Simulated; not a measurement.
Born–Oppenheimer molecular dynamics of CH6BF (9 atoms, charge 0, multiplicity 1). It starts at the highest image of a converged band. Of that band: Neighbouring images differ by up to 1.4 eV, so the band resolves the path poorly. A vibrational analysis at the climbing image gives one clearly imaginary mode, 799i cm⁻¹: a first-order saddle point.

Theory: RKS PBE-D4/def2-SVP.

```
ensemble                      : NVE (velocity Verlet)
time step                     : 0.5 fs
steps asked                   : 200
starting velocities drawn for : 300 K
seed                          : 3847
```

First frame:

```xyz
9
Properties=species:S:1:pos:R:3
B -0.013 -0.357 -0.038
H 0.254 0.487 0.957
H 1.022 -0.607 -0.622
C -1.370 -0.039 -0.761
H -1.645 -0.867 -1.449
H -2.221 0.140 -0.075
H -1.249 0.866 -1.396
F -0.213 -1.548 1.151
H 0.066 -0.479 1.432
```

Problem. How far do the bonds stretch over the last three quarters of this one trajectory? (Pairs bonded in most of those frames.)

Solution. 
```
 bond  mean (Å)  spread (Å)  shortest  longest
B1–H2     1.238       0.019      1.21     1.29
B1–H3     1.222       0.025      1.18     1.26
B1–C4     1.568       0.048      1.49     1.65
C4–H5     1.112       0.026      1.07     1.15
C4–H6     1.110       0.013      1.09     1.13
C4–H7     1.118       0.014      1.09     1.14
F8–H9     0.953       0.029      0.92     1.04
```

Pairs bonded in part of these frames only: B1–F8 6 %.

Mean temperature of the second half: 219 K. The conserved energy stayed within 0.14 meV per atom of its start (net change 0.058 meV per atom), so the integration is sound. A run of 0.1 ps of so small a system gives no equilibrium averages. The orbitals stay closed-shell, which can raise the energy where a bond breaks towards radicals; this wasn't checked here.

Run time: 3.4 min on 1 thread of Intel(R) Xeon(R) 6975P-C (Granite Rapids), on a shared host, peak memory 0.14 GiB.
